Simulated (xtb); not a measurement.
# C3H3O (SMILES C=[C]C=O): GFN0-xTB

What is the energy change on altering one bond length of C3H3O at GFN0-xTB? 

Program for the calculation: xtb 6.7.1.

10 further runs of the same task are left out: 10 set aside as unsound or not needed.

### Step 1. The structure to begin with

C3H3O: 7 atoms, total charge 0, spin state doublet. As SMILES, `C=[C]C=O`. Geometry: relaxed at GFN2-xTB.

Bond lengths: C1–C2 1.281 Å, C2–C3 1.382 Å, C3–O4 1.229 Å, C1–H5 1.084 Å, C1–H6 1.083 Å, C3–H7 1.109 Å. Angles: C1–C2–C3 179.5°, C2–C3–O4 126.1°, C2–C1–H5 122.7°, C2–C1–H6 122.8°, C2–C3–H7 113.1°, O4–C3–H7 120.8°, H5–C1–H6 114.5°.

### Step 2. Energy and gradient at GFN0-xTB

The input, geom.xyz:

```xyz
7

C     -0.71569     1.09192    -0.20773
C     -0.03032     0.02857    -0.00815
C      0.71839    -1.11210     0.20944
O      0.30306    -2.26773     0.17222
H     -0.83370     1.53748    -1.18832
H     -1.22520     1.62021     0.58918
H      1.78345    -0.89835     0.43337
```

On the command line:

```console
$ xtb --gfn0 --uhf 1 --grad --json --parallel 1 -- geom.xyz > geom.out 2> xtb.err
```

The program printed:

```text
* xtb version 6.7.1
   ID    Z sym.   atoms
    1    6 C      1-3
    2    8 O      4
    3    1 H      5-7

           -------------------------------------------------
          |                Calculation Setup                |
           -------------------------------------------------

          program call               : xtb --gfn0 --uhf 1 --grad --json --parallel 1 -- geom.xyz
          coordinate file            : geom.xyz
          omp threads                :                     1

########################################################################
[WARNING] Please study the warnings concerning your input carefully
-1- prog_main_parseArguments: The use of '--gfn0' is discouraged, please use '--gfn 0' next time
########################################################################

           -------------------------------------------------
          |                 G F N 0 - x T B                 |
           -------------------------------------------------

      * Hamiltonian:
        H0-scaling (s, p, d)           2.000000    2.486800    2.270000
        zeta-weighting                 1.000000
      * Dispersion:
        s8                             2.850000
        a1                             0.800000
        a2                             4.600000
        s9                             0.000000
      * Repulsion:
        kExp                           1.500000
        rExp                           1.000000
      * Coulomb:
        alpha                          0.000000
        third order                    atomic
        anisotropic                    false
      * Polar bond correction:
        rad-shift                      0.053700
        strength                      -0.012900
        en-exp                         3.484700
        en-scale                       0.509700

          ...................................................
          :                      SETUP                      :
          :.................................................:
          :  # basis functions                  22          :
          :  # atomic orbitals                  22          :
          :  # shells                           14          :
          :  # electrons                        21          :
          :  electronic temp.          300.0000000     K    :
          :  accuracy                    1.0000000          :
          :  -> integral cutoff          0.2500000E+02      :
          :  -> integral neglect         0.1000000E-07      :
          ...................................................
  Checking positiv definite overlap ...  done.

         #    Occupation            Energy/Eh            Energy/eV
      -------------------------------------------------------------
         1        2.0000           -0.6869269             -18.6922
       ...           ...                  ...                  ...
         5        2.0000           -0.5423555             -14.7582
         6        2.0000           -0.5376789             -14.6310
         7        2.0000           -0.5049207             -13.7396
         8        2.0000           -0.4930441             -13.4164
         9        2.0000           -0.4438487             -12.0777
        10        2.0000           -0.4104860             -11.1699
        11        1.0000           -0.3761027             -10.2343 (HOMO)
        12                         -0.2399252              -6.5287 (LUMO)
        13                         -0.2215877              -6.0297
        14                         -0.1363107              -3.7092
        15                         -0.1126252              -3.0647
        16                         -0.0915376              -2.4909
       ...                                ...                  ...
        22                          0.8300378              22.5865
      -------------------------------------------------------------
                  HL-Gap            0.1361776 Eh            3.7056 eV
             Fermi-level            0.0000000 Eh            0.0000 eV

 EHT (total)                   0 d,  0 h,  0 min,  0.001 sec
 EHT setup                      ...        0 min,  0.000 sec (  2.317%)
 Coordination number            ...        0 min,  0.000 sec (  2.090%)
 EEQ model density              ...        0 min,  0.000 sec (  1.603%)
 D4 Dispersion                  ...        0 min,  0.000 sec (  8.790%)
 Integral evaluation            ...        0 min,  0.000 sec ( 21.802%)
 Cholesky factorization         ...        0 min,  0.000 sec (  2.511%)
 Zeroth order Hamiltonian       ...        0 min,  0.000 sec ( 19.546%)
 Gradient calculation           ...        0 min,  0.000 sec ( 29.861%)

         :::::::::::::::::::::::::::::::::::::::::::::::::::::
         ::                     SUMMARY                     ::
         :::::::::::::::::::::::::::::::::::::::::::::::::::::
         :: total energy             -11.165393445522 Eh    ::
         :: gradient norm              0.017386905296 Eh/a0 ::
         :: HOMO-LUMO gap              3.705580063056 eV    ::
         ::.................................................::
         :: H0 energy                -11.295201930017 Eh    ::
         :: repulsion energy           0.182600502967 Eh    ::
         :: electrostat energy        -0.038717948066 Eh    ::
         :: -> Gsolv                   0.000000000000 Eh    ::
         ::    -> Gsasa                0.000000000000 Eh    ::
         ::    -> Gshift               0.000000000000 Eh    ::
         :: dispersion energy         -0.001223989122 Eh    ::
         :: short-range corr.         -0.012850081284 Eh    ::
         :: add. restraining           0.000000000000 Eh    ::
         :: total charge               0.000000000000 e     ::
         :::::::::::::::::::::::::::::::::::::::::::::::::::::

           -------------------------------------------------
          |                Property Printout                |
           -------------------------------------------------

    * Orbital Energies and Occupations

         #    Occupation            Energy/Eh            Energy/eV
      -------------------------------------------------------------
         1        2.0000           -0.6869269             -18.6922
         2        2.0000           -0.6445689             -17.5396
         3        2.0000           -0.6172475             -16.7962
         4        2.0000           -0.5784725             -15.7410
         5        2.0000           -0.5423555             -14.7582
         6        2.0000           -0.5376789             -14.6310
         7        2.0000           -0.5049207             -13.7396
         8        2.0000           -0.4930441             -13.4164
         9        2.0000           -0.4438487             -12.0777
        10        2.0000           -0.4104860             -11.1699
        11        1.0000           -0.3761027             -10.2343 (HOMO)
        12                         -0.2399252              -6.5287 (LUMO)
        13                         -0.2215877              -6.0297
        14                         -0.1363107              -3.7092
        15                         -0.1126252              -3.0647
        16                         -0.0915376              -2.4909
        17                          0.1061982               2.8898
        18                          0.2335254               6.3545
        19                          0.3023387               8.2271
        20                          0.3634164               9.8891
        21                          0.3663061               9.9677
        22                          0.8300378              22.5865
      -------------------------------------------------------------
                  HL-Gap            0.1361776 Eh            3.7056 eV
             Fermi-level            0.0000000 Eh            0.0000 eV

     #   Z          covCN         q      C6AA      α(0)
     1   6          2.832    -0.225    35.875     9.784
     2   6          1.963    -0.101    34.432     9.465
     3   6          2.758     0.376    21.817     7.624
     4   8          0.858    -0.450    22.627     6.383
     5   1          0.925     0.169     1.267     1.760
     6   1          0.925     0.169     1.267     1.760
     7   1          0.922     0.061     2.183     2.311

 Mol. C6AA /au·bohr⁶  :        622.446730
 Mol. C8AA /au·bohr⁸  :      15110.988705
 Mol. α(0) /au        :         39.087633

Wiberg/Mayer (AO) data.
largest (>0.10) Wiberg bond orders for each atom

 ---------------------------------------------------------------------------
     #   Z sym  total        # sym  WBO       # sym  WBO       # sym  WBO
 ---------------------------------------------------------------------------
     1   6      3.985 --     2      2.045     6      0.929     5      0.929
     2   6      3.655 --     1      2.045     3      1.352     4      0.192
     3   6      3.941 --     4      1.610     2      1.352     7      0.926
     4   8      1.903 --     3      1.610     2      0.192
     5   1      0.991 --     1      0.929
     6   1      0.991 --     1      0.929
     7   1      1.000 --     3      0.926
 ---------------------------------------------------------------------------

Topologies differ in total number of bonds
Writing topology from bond orders to xtbtopo.mol

 dipole moment from electron density (au)
     X       Y       Z
  -0.0163   1.5890  -0.0778  total (Debye):    4.044

           -------------------------------------------------
          | TOTAL ENERGY              -11.165393445522 Eh   |
          | GRADIENT NORM               0.017386905296 Eh/α |
          | HOMO-LUMO GAP               3.705580063056 eV   |
           -------------------------------------------------

------------------------------------------------------------------------
------------------------------------------------------------------------
 total:
 * wall-time:     0 d,  0 h,  0 min,  0.007 sec
 *  cpu-time:     0 d,  0 h,  0 min,  0.007 sec
 * ratio c/w:     1.000 speedup
 SCF:
 * wall-time:     0 d,  0 h,  0 min,  0.001 sec
 *  cpu-time:     0 d,  0 h,  0 min,  0.001 sec
 * ratio c/w:     0.998 speedup
```

Standard error:

```text
normal termination of xtb
```

Run time: 0.018 s. Hardware: 1 thread of Arm Neoverse V2, shared host.

(Continued in part 2 of 2.)
